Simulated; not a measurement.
# CH4N (SMILES [CH2]N) at 6 levels

Aim: a comparison of 6 runs (U-wB97X/STO-3G, UHSE06/STO-3G, UPBE0/STO-3G, USVWN5/STO-3G, UBCCD(T)/STO-3G, UCCSDT/STO-3G) of CH4N. 

The calculation is run with an electronic-structure code.

44 further runs of the same task are left out: 1 that didn't finish, 43 set aside as unsound or not needed.

**1. The structure to begin with**

The species is CH4N (6 atoms), meant as a doublet with charge 0. As SMILES, `[CH2]N`. The H3–C1 distance was set to 2.704 Å, away from the relaxed value. At this shape a bond of the SMILES string is far longer than usual.

Bond lengths: C1–N2 1.386 Å, C1–H4 1.082 Å, N2–H5 1.008 Å, N2–H6 1.008 Å. Angles: C1–N2–H5 115.5°, C1–N2–H6 115.5°, N2–C1–H4 116.8°, H5–N2–H6 111.4°.

**2. The energy at U-wB97X/STO-3G (run 1)**

run.yaml

```yaml
crystal:
  periodic: [false, false, false]
  atoms:
    - symbol: C
      position_ang: [1.128473, -0.284005, -0.867388]
    - symbol: "N"
      position_ang: [1.816773, 0.831795, -0.417888]
    - symbol: H
      position_ang: [-1.285500, -0.763000, 0.252600]
    - symbol: H
      position_ang: [1.723573, -1.125505, -1.195588]
    - symbol: H
      position_ang: [2.648773, 1.065995, -0.936388]
    - symbol: H
      position_ang: [1.251873, 1.647695, -0.241588]
basis:
  gaussian:
    orbitals: STO-3G
hamiltonian:
  xc: {name: wB97X}
magnetization:
  spin_polarized: true
  initial_magnetization: 1
accuracy: high
```

On the command line:

```bash
$ dft run run.yaml --threads 1 --pin off --max-ram 2610MiB --events-out events.jsonl --progress --plain --runs-dir runs
```

Log:

```text
Warning: RAYON_NUM_THREADS=1 ignored (pool sized by the plan → 1); use --threads N
Functional definition: wB97X
  name "wB97X"
  parameter omega = 0.3/bohr
  parameter cx = 0.157706
  parameter cx1 = 0.726479
  parameter cx2 = 1.04760
  parameter cx3 = -5.70635
  parameter cx4 = 13.2794
  parameter css1 = -4.33879
  parameter css2 = 18.2308
  parameter css3 = -31.7430
  parameter css4 = 17.2901
  parameter cos1 = 2.37031
  parameter cos2 = -11.3995
  parameter cos3 = 6.58405
  parameter cos4 = -3.78132
  exchange = spin_sum(e_x_unif_sr(omega)*poly(b97_u_x, 1 - cx, cx1, cx2, cx3, cx4)) + cx*exact_x_sr(omega)
      + exact_x_lr(omega)
  correlation = spin_sum(e_c_pw_same_spin*poly(b97_u_same, 1, css1, css2, css3, css4))
      + integral(e_c_pw_opposite_spin*poly(b97_u_opposite, 1, cos1, cos2, cos3, cos4))
229 factors; integrals over basis functions are off by at most 1.1e-8 eV
132 factors; integrals over basis functions are off by at most 7.4e-10 eV
mean field evaluation 1: about -2545.6840 eV, gradient 1.3e1 eV
mean field evaluation 2: about -2538.3068 eV, gradient 2.1e1 eV
mean field evaluation 4: about -2550.0724 eV, gradient 5.2e0 eV
mean field evaluation 8: about -2551.1154 eV, gradient 5.3e-1 eV
mean field evaluation 16: about -2551.1240 eV, gradient 4.4e-2 eV
mean field evaluation 32: about -2551.1242 eV, gradient 3.5e-8 eV
mean field -2551.12419763 eV, -93.7520850487 hartree, gradient 3.4e-8 eV, S^2 1.017419; 3 other end points of the search recorded, 0 dependent functions left out
reference -2551.12419650 eV, -93.7520850074 hartree; 9, 8 occupied and 5, 6 virtual orbitals, 229 factors
Total energy: -2551.12419650 eV, -93.7520850074 hartree
```

It took 21 s on 1 thread of Arm Neoverse V1, shared host; peak memory 0.34 GiB.

**3. The energy at UHSE06/STO-3G (run 2)**

in.yaml

```yaml
crystal:
  periodic: [false, false, false]
  atoms:
    - {symbol: C, position_ang: [1.128473, -0.284005, -0.867388]}
    - {symbol: "N", position_ang: [1.816773, 0.831795, -0.417888]}
    - {symbol: H, position_ang: [-1.285500, -0.763000, 0.252600]}
    - {symbol: H, position_ang: [1.723573, -1.125505, -1.195588]}
    - {symbol: H, position_ang: [2.648773, 1.065995, -0.936388]}
    - {symbol: H, position_ang: [1.251873, 1.647695, -0.241588]}
basis:
  gaussian:
    orbitals: STO-3G
magnetization:
  spin_polarized: true
  initial_magnetization: 1
hamiltonian:
  xc: {name: HSE06}
accuracy: high
```

On the command line:

```bash
$ dft run in.yaml --threads 1 --pin off --max-ram 2610MiB --events-out events.jsonl --progress --plain --runs-dir runs
```

Log:

```text
Warning: RAYON_NUM_THREADS=1 ignored (pool sized by the plan → 1); use --threads N
Functional definition: HSE06
  name "HSE06"
  parameter a = 0.25
  parameter omega = 0.11/bohr
  exchange = pbe_x - a*pbe_x_sr(omega) + a*exact_x_sr(omega)
  correlation = pbe_c
229 factors; integrals over basis functions are off by at most 1.1e-8 eV
55 factors; integrals over basis functions are off by at most 3.3e-10 eV
mean field evaluation 1: about -2545.1719 eV, gradient 1.1e1 eV
mean field evaluation 2: about -2533.9473 eV, gradient 1.7e1 eV
mean field evaluation 4: about -2541.9087 eV, gradient 1.6e1 eV
mean field evaluation 8: about -2546.2093 eV, gradient 1.2e1 eV
mean field evaluation 16: about -2548.6366 eV, gradient 2.2e-5 eV
mean field -2548.63661434 eV, -93.6606680489 hartree, gradient 4.4e-8 eV, S^2 1.100875; 1 other end points of the search recorded, 0 dependent functions left out
reference -2548.63661650 eV, -93.6606681286 hartree; 9, 8 occupied and 5, 6 virtual orbitals, 229 factors
Total energy: -2548.63661650 eV, -93.6606681286 hartree
```

Wall time 3 s (1 thread of Arm Neoverse V1, shared host); peak memory 0.12 GiB.

Run 3 isn't shown in full; the table further down has it.

**4. The energy at USVWN5/STO-3G (run 4)**

input.yaml

```yaml
crystal:
  periodic: [false, false, false]
  atoms:
    - {symbol: C, position_ang: [1.128473, -0.284005, -0.867388]}
    - {symbol: "N", position_ang: [1.816773, 0.831795, -0.417888]}
    - {symbol: H, position_ang: [-1.285500, -0.763000, 0.252600]}
    - {symbol: H, position_ang: [1.723573, -1.125505, -1.195588]}
    - {symbol: H, position_ang: [2.648773, 1.065995, -0.936388]}
    - {symbol: H, position_ang: [1.251873, 1.647695, -0.241588]}
basis:
  gaussian:
    orbitals: STO-3G
magnetization:
  spin_polarized: true
  initial_magnetization: 1
hamiltonian:
  xc: {name: SVWN5}
accuracy: high
```

On the command line:

```bash
$ dft run input.yaml --threads 1 --pin off --max-ram 2610MiB --events-out events.jsonl --progress --plain --runs-dir runs
```

Log:

```text
Warning: RAYON_NUM_THREADS=1 ignored (pool sized by the plan → 1); use --threads N
Functional definition: SVWN5
  name "SVWN5"
  exchange = slater_x
  correlation = vwn5_c
229 factors; integrals over basis functions are off by at most 1.1e-8 eV
mean field evaluation 1: about -2526.2342 eV, gradient 8.4e0 eV
mean field evaluation 2: about -2514.3048 eV, gradient 1.5e1 eV
mean field evaluation 4: about -2521.3978 eV, gradient 1.7e1 eV
mean field evaluation 8: about -2527.7774 eV, gradient 2.3e-1 eV
mean field evaluation 16: about -2525.0430 eV, gradient 7.4e0 eV
mean field -2527.77964790 eV, -92.8941886698 hartree, gradient 7.1e-8 eV, S^2 0.918752; 2 other end points of the search recorded, 0 dependent functions left out
reference -2527.77964987 eV, -92.8941887423 hartree; 9, 8 occupied and 5, 6 virtual orbitals, 229 factors
Total energy: -2527.77964987 eV, -92.8941887423 hartree
```

Wall time 0.97 s (1 thread of Arm Neoverse V1, shared host); peak memory 0.1 GiB.

Run 5 isn't shown in full; the table further down has it.

**5. A single-point energy at UCCSDT/STO-3G (run 6)**

Edit in.yaml of step 3 so:

```diff
@@ -15,4 +15,7 @@
   initial_magnetization: 1
-hamiltonian:
-  xc: {name: HSE06}
+correlation:
+  method: ccsdt
+  frozen_orbitals: {C: 1, H: 0, "N": 1}
 accuracy: high
+scf:
+  omitted_lower_state_checks: [cluster_reference, increment]
```

On the command line:

```bash
$ dft run in.yaml --threads 1 --pin off --max-ram 2610MiB --events-out events.jsonl --progress --plain --runs-dir runs
```

Log:

```text
Warning: RAYON_NUM_THREADS=1 ignored (pool sized by the plan → 1); use --threads N
[... 14 lines left out ...]
2 core orbitals not correlated: weight in the atoms' cores, before any rotation towards them, 1.000 or more for the frozen orbitals, at most 0.000 for the correlated occupied ones
[... 91 lines left out ...]
Total energy: -2539.15812229 eV, -93.3123398909 hartree
Checks for a lower state left out: cluster_reference, increment
```

Wall time 1.5 s (1 thread of Arm Neoverse V1, shared host).

**6. The series**

| run | level | frozen core orbitals | energy (Eh) | ⟨S²⟩ | wall time |
| --- | --- | --- | --- | --- | --- |
| 1 | U-wB97X/STO-3G | – | -93.752085 | 1.017 | 21 s |
| 2 | UHSE06/STO-3G | – | -93.660668 | 1.101 | 3 s |
| 3 | UPBE0/STO-3G | – | -93.666304 | 1.102 | 2.4 s |
| 4 | USVWN5/STO-3G | – | -92.894189 | 0.919 | 0.97 s |
| 5 | UBCCD(T)/STO-3G | 2 | -93.312249 | 1.743 | 0.38 s |
| 6 | UCCSDT/STO-3G | 2 | -93.312340 | 1.743 | 1.5 s |

**7. What came out**

| quantity | value |
| --- | --- |
| run 6: total energy | -93.31234 Eh |
| run 6: correlation energy (2 core orbitals frozen) | -94.2 mEh |
| run 6: ⟨S²⟩ of the reference determinant | 1.743 |
| run 6: T1 diagnostic | 0.020 |

In words: Totals of different functionals can't be ranked against each other. In runs 1, 2, 3, 4, 5, 6 the basis is minimal, so the values are rough. Spin contamination of the reference: run 5 ⟨S²⟩ = 1.74, run 6 ⟨S²⟩ = 1.74, run 3 ⟨S²⟩ = 1.10, run 2 ⟨S²⟩ = 1.10, run 1 ⟨S²⟩ = 1.02, run 4 ⟨S²⟩ = 0.92. Where it is this large, the reference is a mixture of spin states, and values that rest on it are in doubt. All runs together took 29 s, the longest 21 s.
